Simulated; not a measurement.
Input file:

```yaml
crystal:
  periodic: [false, false, false]
  atoms:
    - {symbol: Zr, position_ang: [0.000000, 0.000000, 0.000000]}
    - {symbol: N, position_ang: [0.000000, 0.000000, 3.280000]}
basis:
  gaussian: {orbitals: def2-TZVPP}
magnetization: {spin_polarized: true, initial_magnetization: 3}
correlation: {method: ccsdt_q, electrons: outside_noble_gas}
```

```sh
$ dft run in.yaml --threads 2 --pin off --events-out ev --progress --plain --max-ram 24576MiB --backend cuda --devices 0, --max-vram 18GiB
```

The program prints:

```
1018 factors; integrals over basis functions are off by at most 2.4e-7 eV
mean field evaluation 1: about -2732.6014 eV, gradient 2.8e1 eV
mean field evaluation 2: about -2732.6402 eV, gradient 2.8e1 eV
mean field evaluation 4: about -2738.2905 eV, gradient 1.3e1 eV
mean field evaluation 8: about -2740.9837 eV, gradient 2.7e0 eV
mean field evaluation 16: about -2743.5140 eV, gradient 1.5e0 eV
mean field evaluation 32: about -2743.5535 eV, gradient 2.4e-5 eV
mean field evaluation 64: about -2743.6042 eV, gradient 7.1e-9 eV
mean field evaluation 96: about -2738.6892 eV, gradient 1.5e1 eV
mean field evaluation 128: about -2743.5160 eV, gradient 1.2e-1 eV
mean field evaluation 160: about -2743.5264 eV, gradient 3.9e-1 eV
...
mean field -2743.60417404 eV, -100.8255937143 hartree, gradient 7.3e-9 eV, S^2 5.174212; 68 other end points of the search recorded, 0 dependent functions left out
determinant -2743.60417404 eV, -100.8255937143 hartree, with singles and doubles -2748.50180902 eV, -101.0055784799 hartree
determinant -2743.56890678 eV, -100.8242976662 hartree, with singles and doubles -2748.41468425 eV, -101.0023767036 hartree
determinant -2743.55350494 eV, -100.8237316590 hartree, with singles and doubles -2748.52878171 eV, -101.0065697080 hartree
determinant -2743.54401400 eV, -100.8233828735 hartree, with singles and doubles -2748.53698266 eV, -101.0068710874 hartree
determinant -2743.54393228 eV, -100.8233798704 hartree, with singles and doubles -2748.54686309 eV, -101.0072341867 hartree
determinant -2743.52371811 eV, -100.8226370133 hartree, with singles and doubles -2748.51449607 eV, -101.0060447206 hartree
determinant -2743.52229416 eV, -100.8225846841 hartree, with singles and doubles -2748.58222364 eV, -101.0085336629 hartree
determinant -2743.47619995 eV, -100.8208907530 hartree, with singles and doubles -2748.34664356 eV, -100.9998762545 hartree
determinant -2743.42209347 eV, -100.8189023766 hartree, with singles and doubles -2748.37701253 eV, -101.0009922937 hartree
determinant -2743.41539905 eV, -100.8186563615 hartree, with singles and doubles -2748.40341221 eV, -101.0019624639 hartree
determinant -2743.05127951 eV, -100.8052752152 hartree, with singles and doubles -2748.11440843 eV, -100.9913417710 hartree
determinant -2742.99012144 eV, -100.8030276974 hartree, with singles and doubles -2748.01804852 eV, -100.9878006094 hartree
determinant -2742.60380776 eV, -100.7888309314 hartree, with singles and doubles -2747.50082978 eV, -100.9687931715 hartree
determinant -2742.59684542 eV, -100.7885750705 hartree, with singles and doubles -2747.62383043 eV, -100.9733133620 hartree
determinant -2742.57790357 eV, -100.7878789703 hartree, with singles and doubles -2747.39591447 eV, -100.9649376050 hartree
determinant -2742.53392945 eV, -100.7862629510 hartree, with singles and doubles -2747.59892733 eV, -100.9723981900 hartree
determinant -2742.50673885 eV, -100.7852637150 hartree, with singles and doubles -2747.33560648 eV, -100.9627213273 hartree
determinant -2742.48226941 eV, -100.7843644796 hartree, with singles and doubles -2747.19221597 eV, -100.9574518233 hartree
determinant -2742.46077403 eV, -100.7835745390 hartree, with singles and doubles -2747.26765572 eV, -100.9602241828 hartree
determinant -2742.45109070 eV, -100.7832186830 hartree, with singles and doubles -2747.27204273 eV, -100.9603854023 hartree
determinant -2742.44103251 eV, -100.7828490513 hartree, with singles and doubles -2747.61639748 eV, -100.9730402061 hartree
determinant -2742.44029878 eV, -100.7828220874 hartree, with singles and doubles -2746.93196881 eV, -100.9478879164 hartree
determinant -2742.43095407 eV, -100.7824786755 hartree, with singles and doubles -2747.64068584 eV, -100.9739327868 hartree
determinant -2742.42882642 eV, -100.7824004860 hartree, with singles and doubles -2746.71039006 eV, -100.9397450476 hartree
determinant -2742.42864451 eV, -100.7823938007 hartree, with singles and doubles -2747.67405626 eV, -100.9751591271 hartree
determinant -2742.40145723 eV, -100.7813946866 hartree, with singles and doubles -2747.17089908 eV, -100.9566684419 hartree
determinant -2742.39714924 eV, -100.7812363709 hartree, with singles and doubles -2747.74558066 eV, -100.9777876005 hartree
determinant -2742.38311319 eV, -100.7807205557 hartree, with singles and doubles -2747.77810000 eV, -100.9789826643 hartree
determinant -2742.35856658 eV, -100.7798184845 hartree, with singles and doubles -2747.74601331 eV, -100.9778035001 hartree
determinant -2741.97159105 eV, -100.7655973959 hartree, with singles and doubles -2747.07724056 eV, -100.9532265547 hartree
determinant -2741.96922524 eV, -100.7655104540 hartree, with singles and doubles -2746.88439930 eV, -100.9461397692 hartree
determinant -2741.93748577 eV, -100.7643440501 hartree, with singles and doubles -2746.73914853 eV, -100.9408019018 hartree
determinant -2741.81054559 eV, -100.7596790845 hartree, with singles and doubles -2746.65834488 eV, -100.9378324223 hartree
determinant -2741.29410694 eV, -100.7407003141 hartree, with singles and doubles -2746.09347503 eV, -100.9170738385 hartree
determinant -2741.19278465 eV, -100.7369767886 hartree, with singles and doubles -2746.22601779 eV, -100.9219446951 hartree
determinant -2741.17133723 eV, -100.7361886105 hartree, with singles and doubles -2746.34692428 eV, -100.9263879265 hartree
determinant -2740.99094430 eV, -100.7295592926 hartree, with singles and doubles -2746.12497535 eV, -100.9182314538 hartree
determinant -2740.94046556 eV, -100.7277042330 hartree, with singles and doubles -2746.26825554 eV, -100.9234969038 hartree
determinant -2743.60417404 eV, -100.8255937143 hartree, with singles and doubles -2748.48846331 eV, -101.0050880341 hartree
determinant -2743.56890678 eV, -100.8242976662 hartree, with singles and doubles -2748.41240833 eV, -101.0022930653 hartree
determinant -2743.55350494 eV, -100.8237316590 hartree, with singles and doubles -2748.50881144 eV, -101.0058358141 hartree
determinant -2743.54401400 eV, -100.8233828735 hartree, with singles and doubles -2748.51807345 eV, -101.0061761869 hartree
determinant -2743.54393228 eV, -100.8233798704 hartree, with singles and doubles -2748.51697341 eV, -101.0061357610 hartree
determinant -2743.52371811 eV, -100.8226370133 hartree, with singles and doubles -2748.50292612 eV, -101.0056195329 hartree
determinant -2743.52229416 eV, -100.8225846841 hartree, with singles and doubles -2748.53893258 eV, -101.0069427459 hartree
determinant -2743.47619995 eV, -100.8208907530 hartree, with singles and doubles -2748.36193904 eV, -101.0004383531 hartree
determinant -2743.42209347 eV, -100.8189023766 hartree, with singles and doubles -2748.37409926 eV, -101.0008852330 hartree
determinant -2743.41539905 eV, -100.8186563615 hartree, with singles and doubles -2748.39151495 eV, -101.0015252478 hartree
determinant -2743.05127951 eV, -100.8052752152 hartree, with singles and doubles -2748.12760980 eV, -100.9918269125 hartree
5 core orbitals not correlated: weight in the atoms' cores, before any rotation towards them, 0.999 or more for the frozen orbitals, at most 0.000 for the correlated occupied ones
reference -2743.52229416 eV, -100.8225846841 hartree; 6, 3 occupied and 76, 79 virtual orbitals, 1018 factors
second order -4.06077754 eV of doubles, -0.00000000 eV of singles
...
cycle  79  -5.36184610 eV  change   -4.3e-7 eV  update   1.2e-6
cycle  80  -5.36184669 eV  change   -5.9e-7 eV  update   1.1e-6
cycle  81  -5.36184716 eV  change   -4.6e-7 eV  update   8.7e-7
cycle  82  -5.36184767 eV  change   -5.1e-7 eV  update   6.3e-7
cycle  83  -5.36184852 eV  change   -8.5e-7 eV  update   8.4e-7
cycle  84  -5.36184918 eV  change   -6.6e-7 eV  update   6.6e-7
cycle  85  -5.36184955 eV  change   -3.8e-7 eV  update   6.3e-7
cycle  86  -5.36185002 eV  change   -4.7e-7 eV  update   4.0e-7
cycle  87  -5.36185022 eV  change   -1.9e-7 eV  update   3.9e-7
cycle  88  -5.36185026 eV  change   -4.0e-8 eV  update   1.4e-7
perturbative correction -0.02729757 eV, -0.0010031673 hartree
WARN: the results are in doubt because among natural orbitals the method converges to other amplitudes
Total energy: -2748.91144199 eV, -101.0206322139 hartree
In doubt: among natural orbitals the method converges to other amplitudes
```

The determinant lies 0.08 eV above the lowest one of its kind in the log. Its ⟨S²⟩ is 4.73 against 3.75 for a pure state. The T1 diagnostic is 0.049.

Ran on 2 threads of AMD EPYC 7R13 with a shared H100 80 GB, shared host: 2.8 min wall, 0.85 GiB peak host memory.
